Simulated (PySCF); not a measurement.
The vertical singlet excitations below were computed for one of the candidates. Method used: TDDFT B3LYP/def2-SVPD, vertical, gas phase, core orbitals frozen in the response (PySCF). Geometries: PBE0-D3(BJ)/def2-SVP, one conformer each.

```json
{"state": "S1", "E (eV)": "4.40", "f": "0.0008"}
{"state": "S2", "E (eV)": "5.07", "f": "0.0000"}
{"state": "S3", "E (eV)": "5.57", "f": "0.274"}
{"state": "S4", "E (eV)": "6.41", "f": "0.0003"}
{"state": "S5", "E (eV)": "6.81", "f": "0.018"}
{"state": "S6", "E (eV)": "7.29", "f": "0.031"}
{"state": "S7", "E (eV)": "7.35", "f": "0.022"}
{"state": "S8", "E (eV)": "7.47", "f": "0.281"}
{"state": "S9", "E (eV)": "7.73", "f": "0.0068"}
{"state": "S10", "E (eV)": "7.77", "f": "0.0027"}
```

Triplets computed (Tamm–Dancoff): 3.63, 3.67, 4.75, 5.52 eV.

Problem. Which structure fits?
A. `N(=C\C#C)/C`
B. `NCC(F)(F)F`
C. `N#CC1CC1`

Solution. A. Its S1, at 4.40 eV, is the lowest among the candidates; the nearest of the others has S1 at 6.41 eV. S1 is HOMO→LUMO (99%). Löwdin shares by element: HOMO nitrogen 62%, carbon 24% or more, hydrogen 5% or more; LUMO carbon 56% or more, nitrogen 30%. At the same level the other candidates give, for their lowest levels:
- `NCC(F)(F)F`: 6.41 eV (f 0.011); 7.55 eV (f 0.030); 7.74 eV (f 0.007); 8.23 eV (f 0.056); 8.81 eV (f 0.003); T1 6.12 eV; HOMO -7.46, LUMO 0.12 eV
- `N#CC1CC1`: 6.95 eV (f 0.002); 7.45 eV (f 0.024); 7.72 eV (f 0.004); 7.95 eV (f 0.008); 8.24 eV (f 0.083); T1 6.07 eV; HOMO -8.37, LUMO -0.04 eV

Cost: 3 timed runs behind this (TDDFT B3LYP/def2-SVPD; inputs of 10 atoms) needed 23 to 65 s of wall time each, on one thread of AMD EPYC 9R45 (where recorded). Some hosts were shared with other jobs, which can slow a run.
